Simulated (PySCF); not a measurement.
Lewis adducts of Ga(F)3. All species are isolated molecules in the gas phase. One relaxed conformer stands for each flexible species; it need not be the lowest. Strings in code marks are SMILES.

Delta-SCF ions had no search for a lower state. Excitations are Tamm–Dancoff values on a coarser integration grid. The basis has no diffuse functions, so Rydberg states are missing or too high.

A: adduct with H2O ([Ga(F)3(H2O)])
B: free base N(CH3)3
C: adduct with O(CH3)2
D: free Lewis acid (`[F][Ga]([F])[F]`)
E: adduct with N(CH3)3
F: adduct with NH3 ([Ga(F)3(NH3)])

Question: Order them by T1 excitation (TDA) (lowest first) at the level PBE-D3(BJ)/def2-TZVP // PBE-D3(BJ)/def2-SVP run with PySCF 2.14.0.

Answer: B (5.01 eV), D (5.86 eV), C (6.17 eV), E (6.25 eV), A (6.33 eV), F (6.40 eV)
